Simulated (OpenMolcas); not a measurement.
# PH (SMILES [PH]), step by step

Wanted: a single-point energy (UHF/6-31G*), then the energy (CASSCF(2,2)/6-31G*), then a single-point energy (CASPT2(2,2)/6-31G*), then the energy (SC-NEVPT2(2,2)/6-31G*), then the energy (MRCI(2,2)/6-31G*) of PH. 

The calculation is run with OpenMolcas 26.06.

## 1. The molecule

PH: 2 atoms, total charge 0, spin state triplet. SMILES: `[PH]`. The P1–H2 distance was set to 1.749 Å, away from the relaxed value.

Bond lengths: P1–H2 1.749 Å.

## 2. The energy at UHF/6-31G(d) (spherical functions) (run 1)

File input.xyz:

```xyz
2

P      0.000000     0.000000    -0.349730
H      0.000000     0.000000     1.399070
```

File step1.inp:

```
&GATEWAY
BasLib = $CurrDir
Coord = input.xyz
Basis = 6-31Gs
Group = NoSym
&SEWARD
&SCF
UHF
Spin = 3
Scramble = 0.25
PrOrbitals = 1 1
```

The basis set 6-31G* is read from a file made from the Basis Set Exchange's data (not shown).

Launch:

```sh
export MOLCAS_MEM=1860
pymolcas step1.inp > step1.log
```

Log, cut to the lines that bear on the results:

```text
--- Start Module: gateway ---
[...]
--- Stop Module: gateway /rc=_RC_ALL_IS_WELL_ ---
--- Start Module: seward ---
[...]
      Basis functions           20
--- Stop Module: seward /rc=_RC_ALL_IS_WELL_ ---
--- Start Module: scf ---
[...]
       Convergence after  17 Iterations
[...]
::    Total SCF energy                               -341.2347898833
[...]
      Total spin, S                                     1.0133931341
[...]
      Total electronic charge=   16.000000
      Total            charge=   -0.000000
[...]
      Dipole Moment (debye):
      Origin of the operator (angstrom)=    0.0000    0.0000   -0.2946
                   X=  1.1825E-06               Y=  1.3329E-06               Z=  5.1503E-02           Total=  5.1503E-02
      Quadrupole Moment (debye*angstrom):
[...]
--- Stop Module: scf /rc=_RC_ALL_IS_WELL_ ---
[...]
```

It took 1.8 s on 1 thread of Arm Neoverse V1, shared host; peak memory 0.37 GiB.

## 3. The energy at CASSCF(2,2)/6-31G(d) (spherical functions) (run 2)

input.xyz is that of step 2.

File step2.input:

```
* HP CASSCF

&gateway
  baslib
  $CurrDir
  coord
  input.xyz
  basis
  6-31Gs
  group
  NoSym

&seward

&rasscf
  fileorb
  $CurrDir/step1.UnaOrb
  spin
  3
  nactel
  2 0 0
  inactive
  7
  ras2
  2
  orblisting
  Nothing
```

The basis set 6-31G* is read from a file made from the Basis Set Exchange's data (not shown).

Launch:

```sh
export MOLCAS_MEM=1860
pymolcas step2.input > step2.log
```

Log, cut to the lines that bear on the results:

```text
--- Start Module: gateway ---
[...]
--- Stop Module: gateway /rc=_RC_ALL_IS_WELL_ ---
--- Start Module: seward ---
[...]
      Basis functions           20
--- Stop Module: seward /rc=_RC_ALL_IS_WELL_ ---
--- Start Module: rasscf ---
[...]
      Number of active orbitals                  2
[...]
      Spin quantum number                      1.0
[...]
      Active orbitals                            2
[...]
      Number of CSFs                             1
[...]
      Number of root(s) required                 1
[...]
      Convergence after  7 iterations
[...]
      printout of CI-coefficients larger than  0.05 for root  1
      energy=    -341.228786
      conf/sym  11     Coeff  Weight
             1  uu   1.00000 1.00000
      Natural orbitals and occupation numbers for root  1
      sym 1:   1.000000   1.000000
      ************************************************************************************************************************
      *                                                    Final results                                                     *
[...]
::    RASSCF root number  1 Total energy:   -341.22878597
[...]
      Total electronic charge=   16.000000
      Total            charge=   -0.000000
[...]
      Dipole Moment (debye):
      Origin of the operator (angstrom)=    0.0000    0.0000   -0.2946
                   X=  3.1943E-06               Y=  4.4061E-06               Z= -2.1913E-02           Total=  2.1913E-02
      Quadrupole Moment (debye*angstrom):
[...]
--- Stop Module: rasscf /rc=_RC_ALL_IS_WELL_ ---
[...]
```

Wall time 1.7 s (1 thread of Arm Neoverse V1, shared host); peak memory 0.37 GiB.

## 4. A single-point energy at CASPT2(2,2)/6-31G(d) (spherical functions) (run 3)

input.xyz is that of step 3.

File step3.inp:

```
* HP CASPT2
>>> EXPORT MOLCAS_PRINT=2
&GATEWAY
BasLib=$CurrDir
Coord=input.xyz
Basis=6-31Gs
Group=NoSym
&SEWARD
&RASSCF
FileOrb=$CurrDir/step2.RasOrb
Spin=3
Nactel=2 0 0
Inactive=7
Ras2=2
OrbListing=Nothing
&CASPT2
Imaginary=0.1
Frozen=5
```

The basis set 6-31G* is read from a file made from the Basis Set Exchange's data (not shown).

Launch:

```sh
export MOLCAS_MEM=1860
pymolcas step3.inp > step3.log
```

Log, cut to the lines that bear on the results:

```text
--- Start Module: gateway ---
[...]
--- Stop Module: gateway /rc=_RC_ALL_IS_WELL_ ---
[...]
      Basis functions           20
[...]
--- Start Module: rasscf ---
[...]
      Number of active orbitals                  2
[...]
      Spin quantum number                      1.0
[...]
      Active orbitals                            2
[...]
      Number of CSFs                             1
[...]
      Number of root(s) required                 1
[...]
      Convergence after  4 iterations
[...]
      printout of CI-coefficients larger than  0.05 for root  1
      energy=    -341.228786
      conf/sym  11     Coeff  Weight
             1  uu   1.00000 1.00000
      Natural orbitals and occupation numbers for root  1
      sym 1:   1.000000   1.000000
      ************************************************************************************************************************
      *                                                    Final results                                                     *
[...]
::    RASSCF root number  1 Total energy:   -341.22878597
[...]
      Total electronic charge=   16.000000
      Total            charge=   -0.000000
[...]
      Dipole Moment (debye):
      Origin of the operator (angstrom)=    0.0000    0.0000   -0.2946
                   X=  1.2681E-06               Y=  1.7523E-06               Z= -2.1914E-02           Total=  2.1914E-02
      Quadrupole Moment (debye*angstrom):
[...]
--- Stop Module: rasscf /rc=_RC_ALL_IS_WELL_ ---
--- Start Module: caspt2 ---
[...]
 ###    WARNING: User changed nr of frozen orbitals.                         ###
 ###############################################################################
[...]
      E2 (Variational):          -0.0773734800
      Total energy:            -341.3061594488
[...]
      Reference weight:           0.96088
[...]
::    CASPT2 Root  1     Total energy:   -341.30615945
[...]
--- Stop Module: caspt2 /rc=_RC_ALL_IS_WELL_ ---
[...]
```

Run time: 1.8 s. Hardware: 1 thread of Arm Neoverse V1, shared host; peak memory 0.37 GiB.

(Part 1 of 2 ends here.)
